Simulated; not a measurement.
Ideal-gas functions of CH₆AlB, SMILES `C[BH][AlH2]` at 500 K and 1 bar, from a frequency run at PBE0-D4/def2-TZVP.

Molar mass 55.85 g/mol, point group C1 (symmetry number 1), electronic degeneracy 1, moments of inertia 15.556, 131.335, 136.477 u Å². Harmonic wavenumbers (cm⁻¹, unscaled): 126, 146, 171, 328, 474, 560, 580, 777, 794, 823, 1030, 1114, 1295, 1414, 1470, 1882, 1885, 2529, 2979, 3078, 3130.

Use S(trans) = R[1.5 ln M + 2.5 ln T − 1.1517]; rotational temperatures θ = 24.2544 K / I; S(rot) = R[ln(√π/σ · √(T³/θAθBθC)) + 1.5]; for each mode x = 1.438777 ν̃/T, S = R[x/(eˣ − 1) − ln(1 − e⁻ˣ)] and H = RT x/(eˣ − 1); 1 cm⁻¹ = 0.0119627 kJ/mol; R = 8.31446 J/(mol·K).

By hand: the entropy, in J/(mol·K).

Translation 169.8. Rotation: θ = 1.5592, 0.1847, 0.1777 K, giving 107.1. Vibration, mode by mode: 16.80, 15.59, 14.29, 9.10, 6.35, 5.19, 4.96, 3.17, 3.05, 2.85, 1.78, 1.47, 0.97, 0.73, 0.64, 0.24, 0.24, 0.05, 0.02, 0.01, 0.01, in all 87.5. Electronic 0.0. Sum 364.4 J/(mol·K).

By hand: H − E and G − E in kJ/mol, counted from the electronic energy.

Zero-point energy ½ × 26585 × 0.0119627 = 159.0; thermal vibration 23.4; translation, rotation and pV give 4 RT = 16.6. H − E = 199.0 kJ/mol, and G − E = 199.0 − 500 × 364.4/1000 = 16.8 kJ/mol.

Vibration gives 24 % of the entropy, 32.4 J/(mol·K) of it from the modes under 150 cm⁻¹: soft modes count most, and the harmonic formula is weakest for them. The sum counts one conformer and one mirror image; others add a mixing term.

Wall times of runs on this molecule (9 atoms): PBE0-D4/def2-TZVP relaxation, 6 s; PBE0-D4/def2-TZVP vibrational analysis, 33 s. They ran on 2 threads of AMD EPYC 9R45. The hosts were shared with other jobs. The program was a development build.
